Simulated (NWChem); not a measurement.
# the pair C2H···C2F2−: a chain of runs

We compute the energy (singlet [C4HF2]−, PBE-D2/pcseg-1), then a single-point energy (singlet C2H−, PBE-D2/pcseg-1), then the energy (singlet C2F2, PBE-D2/pcseg-1), then the energy (singlet C2H−, PBE-D2/pcseg-1), then a single-point energy (singlet C2F2, PBE-D2/pcseg-1) of C4HF2 and its partners. 

The results are computed with NWChem 7.3.0.

### Step 1. The molecule

The species is [C4HF2]− (7 atoms), meant as a singlet with charge -1. The two molecules were placed rigidly side by side, at 0.8 times their contact distance; the pair isn't optimised.

Bond lengths: C1–C2 1.239 Å, F4–C5 1.278 Å, C5–C6 1.184 Å, C6–F7 1.277 Å, C2–H3 1.071 Å. Angles: F4–C5–C6 180.0°, C5–C6–F7 180.0°, C1–C2–H3 180.0°.

### Step 2. A single-point energy at PBE-D2/pcseg-1 (run 1)

a.nw reads:

```
start a
title "C4HF2"
memory total 2200 mb
charge -1
geometry units angstroms noautosym nocenter noautoz
  C      0.629700     0.896400     0.445600
  C     -0.029800    -0.042400    -0.020900
  H     -0.599900    -0.854000    -0.424700
  F     -2.151330    -2.016490    -3.704950
  C     -1.737520    -2.418360    -2.565090
  C     -1.354100    -2.790840    -1.508740
  F     -0.940300    -3.192710    -0.368890
end
basis spherical bse
  * library pcseg-1
end
dft
  xc xpbe96 cpbe96
  mult 1
  disp vdw 2
  grid fine
  convergence energy 1e-08
  maxiter 100
  mulliken
  print low
end
task dft energy
```

Launch:

```
$ nwchem a.nw > a.out
```

Standard output, shortened:

```text
[...]
 d= 0,ls=0.0,diis     1   -351.7991049431 -5.17D+02  8.99D-02  1.80D+00     0.6
[...]
 d= 0,ls=0.0,diis    15   -352.0099771778 -3.25D-10  5.36D-08  2.73D-11     6.9
         Total DFT energy =     -352.009977177762
      One electron energy =     -817.943802786900
           Coulomb energy =      343.083549187055
    Exchange-Corr. energy =      -42.625797443366
 Nuclear repulsion energy =      165.478464634001
    Dispersion correction =       -0.002390768551
[...]
      Total Density - Mulliken Population Analysis
     ---------------------------------------------
    Atom       Charge   Shell Charges
 -----------   ------   -------------------------------------------------------
    1 C    6     6.32   2.00  0.79  0.60  1.78  1.12  0.03
    2 C    6     6.56   1.99  0.74  0.52  2.06  1.23  0.01
    3 H    1     1.09   0.78  0.29  0.02
    4 F    9     9.15   2.00  0.96  0.95  3.43  1.81  0.01
    5 C    6     5.87   1.99  0.69  0.26  2.15  0.70  0.08
    6 C    6     5.87   1.99  0.69  0.27  2.13  0.70  0.08
    7 F    9     9.13   2.00  0.96  0.95  3.42  1.79  0.01
[...]
```

It took 7.5 s on 1 thread of AMD EPYC 9R45 (Zen 5), shared host; peak memory 0.12 GiB.

### Step 3. C2H−: a single-point energy at PBE-D2/pcseg-1 (run 2)

c2h.nw reads:

```
start c2h
title "C2H PBE"
memory 2200 mb
charge -1

geometry units angstrom noautosym nocenter noautoz
 C      0.629700     0.896400     0.445600
 C     -0.029800    -0.042400    -0.020900
 H     -0.599900    -0.854000    -0.424700
end

basis spherical bse
 * library pcseg-1
end

dft
 xc xpbe96 cpbe96
 disp vdw 2
 grid fine
 convergence energy 1e-08
 iterations 100
 mulliken
 print low
end

task dft
```

Launch:

```
$ nwchem c2h.nw > c2h.out
```

Standard output, shortened:

```text
[...]
 d= 0,ls=0.0,diis     1    -76.4684831895 -9.62D+01  4.51D-02  6.74D-01     0.1
[...]
 d= 0,ls=0.0,diis    10    -76.5877195067 -3.70D-10  4.34D-07  1.22D-10     0.6
         Total DFT energy =      -76.587719506682
      One electron energy =     -145.277780679690
           Coulomb energy =       60.183935764946
    Exchange-Corr. energy =      -11.215132919657
 Nuclear repulsion energy =       19.721481470712
    Dispersion correction =       -0.000223142993
[...]
      Total Density - Mulliken Population Analysis
     ---------------------------------------------
    Atom       Charge   Shell Charges
 -----------   ------   -------------------------------------------------------
    1 C    6     6.33   2.00  0.79  0.63  1.78  1.10  0.03
    2 C    6     6.58   1.99  0.74  0.53  2.06  1.23  0.01
    3 H    1     1.09   0.77  0.30  0.02
[...]
```

Run time: 1.1 s. Hardware: 1 thread of AMD EPYC 9R45 (Zen 5), shared host; peak memory 0.11 GiB.

### Step 4. C2F2: a single-point energy at PBE-D2/pcseg-1 (run 3)

calc.nw reads:

```
start calc
title "C2F2"
memory 2200 mb
charge 0

geometry noautosym nocenter noautoz
   F    -2.151330   -2.016490   -3.704950
   C    -1.737520   -2.418360   -2.565090
   C    -1.354100   -2.790840   -1.508740
   F    -0.940300   -3.192710   -0.368890
end

basis spherical bse
   * library pcseg-1
end

dft
   xc xpbe96 cpbe96
   mult 1
   disp vdw 2
   grid fine
   convergence energy 1e-08
   iterations 100
   mulliken
   noprint "final vectors analysis"
end

task dft energy
```

Launch:

```
$ nwchem calc.nw > calc.out
```

Standard output, shortened:

```text
[...]
          Wavefunction type:  closed shell.
          No. of atoms     :     4
          No. of electrons :    30
[...]
          Charge           :     0
          Spin multiplicity:     1
[...]
          AO basis - number of functions:    56
[...]
              XC Information
              --------------
          PerdewBurkeErnzerhof Exchange Functional  1.000
            Perdew 1991 LDA Correlation Functional  1.000 local
           PerdewBurkeErnz. Correlation Functional  1.000 non-local
[...]
 d= 0,ls=0.0,diis     1   -275.3563684648 -3.71D+02  2.08D-02  6.42D-01     0.2
[...]
 d= 0,ls=0.0,diis     8   -275.4195710940  7.49D-09  2.85D-06  7.00D-08     1.2
         Total DFT energy =     -275.419571093952
      One electron energy =     -568.934838433522
           Coulomb energy =      229.406521448931
    Exchange-Corr. energy =      -31.401825923707
 Nuclear repulsion energy =       95.510997408588
    Dispersion correction =       -0.000425594243
[...]
      Total Density - Mulliken Population Analysis
     ---------------------------------------------
    Atom       Charge   Shell Charges
 -----------   ------   -------------------------------------------------------
    1 F    9     9.13   2.00  0.96  0.95  3.42  1.79  0.01
    2 C    6     5.87   1.99  0.69  0.27  2.14  0.69  0.08
    3 C    6     5.87   1.99  0.69  0.27  2.14  0.69  0.08
    4 F    9     9.13   2.00  0.96  0.95  3.42  1.79  0.01
[...]
```

Wall time 1.7 s (1 thread of AMD EPYC 9R45 (Zen 5), shared host); peak memory 0.11 GiB.

### Step 5. C2H− among ghost functions: the energy at PBE-D2/pcseg-1 (with ghost functions) (run 4)

mymol.nw reads:

```
start mymol
memory total 2200 mb
charge -1
geometry units atomic noautosym nocenter noautoz
 C   1.18996054  1.69395050  0.84206196
 C  -0.05631384 -0.08012439 -0.03949528
 H  -1.13364670 -1.61382611 -0.80256669
 bqF     -4.065425    -3.810614    -7.001341
 bqC     -3.283437    -4.570038    -4.847318
 bqC     -2.558878    -5.273923    -2.851105
 bqF     -1.776909    -6.033347    -0.697101
end
basis spherical bse
 C library pcseg-1
 H library pcseg-1
 bqF library F pcseg-1
 bqC library C pcseg-1
end
dft
 xc xpbe96 cpbe96
 mult 1
 disp vdw 2
 grid fine
 convergence energy 1e-08
 iterations 100
 mulliken
 noprint "final vectors analysis"
end
task dft
```

Launch:

```
$ nwchem mymol.nw > mymol.out
```

Standard output, shortened:

```text
[...]
          Wavefunction type:  closed shell.
          No. of atoms     :     7
          No. of electrons :    14
[...]
          Charge           :    -1
          Spin multiplicity:     1
[...]
          AO basis - number of functions:    89
[...]
              XC Information
              --------------
          PerdewBurkeErnzerhof Exchange Functional  1.000
            Perdew 1991 LDA Correlation Functional  1.000 local
           PerdewBurkeErnz. Correlation Functional  1.000 non-local
[...]
 d= 0,ls=0.0,diis     1    -76.4681804229 -9.62D+01  1.64D-02  6.82D-01     0.5
[...]
 d= 0,ls=0.0,diis    10    -76.5885628542 -4.50D-10  2.14D-07  2.24D-10     4.3
         Total DFT energy =      -76.588562854217
      One electron energy =     -145.261721330649
           Coulomb energy =       60.164927209864
    Exchange-Corr. energy =      -11.213025615471
 Nuclear repulsion energy =       19.721480025167
    Dispersion correction =       -0.000223143127
[...]
      Total Density - Mulliken Population Analysis
     ---------------------------------------------
    Atom       Charge   Shell Charges
 -----------   ------   -------------------------------------------------------
    1 C    6     6.33   2.00  0.79  0.60  1.78  1.12  0.03
    2 C    6     6.57   1.99  0.74  0.53  2.06  1.24  0.01
    3 H    1     1.10   0.77  0.31  0.02
    4 X    0    -0.00   0.00  0.00 -0.00  0.00 -0.00 -0.00
    5 X    0    -0.00   0.00  0.00 -0.00 -0.00  0.00 -0.00
    6 X    0    -0.00   0.00  0.00 -0.00  0.00  0.00  0.00
    7 X    0    -0.00   0.00  0.00 -0.00 -0.00  0.00  0.00
[...]
```

Run time: 4.8 s. Hardware: 1 thread of AMD EPYC 9R45 (Zen 5), shared host; peak memory 0.12 GiB.

### Step 6. C2F2 among ghost functions: the energy at PBE-D2/pcseg-1 (with ghost functions) (run 5)

m1.nw reads:

```
start m1
memory stack 880 mb heap 220 mb global 1100 mb
geometry units bohr noautosym nocenter noautoz
  F     -4.06542450    -3.81061383    -7.00134081
  C     -3.28343694    -4.57003807    -4.84731759
  C     -2.55887815    -5.27392326    -2.85110539
  F     -1.77690947    -6.03334750    -0.69710107
  bqC      1.189961     1.693950     0.842062
  bqC     -0.056314    -0.080124    -0.039495
  bqH     -1.133647    -1.613826    -0.802567
end
basis spherical bse
  F library pcseg-1
  C library pcseg-1
  bqC library C pcseg-1
  bqH library H pcseg-1
end
dft
  xc xpbe96 cpbe96
  disp vdw 2
  grid fine
  convergence energy 1e-08
  maxiter 100
  mulliken
  print low
end
task dft energy
```

Launch:

```
$ nwchem m1.nw > m1.out
```

Standard output, shortened:

```text
[...]
 d= 0,ls=0.0,diis     1   -275.3571165290 -3.71D+02  1.31D-02  6.43D-01     0.6
[...]
 d= 0,ls=0.0,diis    10   -275.4203202226 -3.31D-09  3.03D-07  3.54D-09     4.5
         Total DFT energy =     -275.420320222633
      One electron energy =     -568.933583029132
           Coulomb energy =      229.404072958169
    Exchange-Corr. energy =      -31.401374992409
 Nuclear repulsion energy =       95.510990435199
    Dispersion correction =       -0.000425594459
[...]
      Total Density - Mulliken Population Analysis
     ---------------------------------------------
    Atom       Charge   Shell Charges
 -----------   ------   -------------------------------------------------------
    1 F    9     9.13   2.00  0.96  0.95  3.42  1.79  0.01
    2 C    6     5.86   1.99  0.69  0.27  2.14  0.69  0.08
    3 C    6     5.87   1.99  0.69  0.27  2.14  0.70  0.08
    4 F    9     9.14   2.00  0.96  0.95  3.42  1.79  0.01
    5 X    0    -0.00  -0.00 -0.00 -0.00 -0.00 -0.00 -0.00
    6 X    0     0.01  -0.00 -0.00  0.00 -0.00  0.00  0.00
    7 X    0    -0.01  -0.00 -0.01  0.00
[...]
```

It took 5.1 s on 1 thread of AMD EPYC 9R45 (Zen 5), shared host; peak memory 0.12 GiB.

### Step 7. What came out

```
                                                                                                                quantity          value
                                                                                     run 1, PBE-D2/pcseg-1: total energy  -352.00998 Eh
                                                                                run 1, PBE-D2/pcseg-1: dispersion energy   -6.28 kJ/mol
                                                                                                      C2H−: total energy   -76.58772 Eh
                                                                                                 C2H−: dispersion energy   -0.59 kJ/mol
                                                                                                      C2F2: total energy  -275.41957 Eh
                                                                                                     C2F2: dipole moment         0.00 D
                                                                                                 C2F2: dispersion energy   -1.12 kJ/mol
                                                                                C2H− among ghost functions: total energy   -76.58856 Eh
                                                                           C2H− among ghost functions: dispersion energy   -0.59 kJ/mol
                                                                                C2F2 among ghost functions: total energy  -275.42032 Eh
                                                                           C2F2 among ghost functions: dispersion energy   -1.12 kJ/mol
              interaction energy of the rigid parts C2H− and C2F2 (parts in their own basis; closest atoms 2.34 Å apart)      -0.073 eV
interaction energy of the rigid parts C2H− and C2F2 (parts in the whole basis, counterpoise; closest atoms 2.34 Å apart)      -0.030 eV
```

What this shows: The interaction energy of the rigid parts C2H− and C2F2 (parts in their own basis; closest atoms 2.34 Å apart) is −0.07 eV (−7.1 kJ/mol): the parts attract. Without counterpoise this holds the superposition error of the basis. The interaction energy of the rigid parts C2H− and C2F2 (parts in the whole basis, counterpoise; closest atoms 2.34 Å apart) is −0.03 eV (−2.9 kJ/mol): the parts attract. The basis-set superposition error is 4.2 kJ/mol. Mulliken charges (C2H−) run from -0.58 on C2 to -0.09 on H3. Mulliken charges (C2F2) run from -0.13 on F1 to +0.13 on C2.
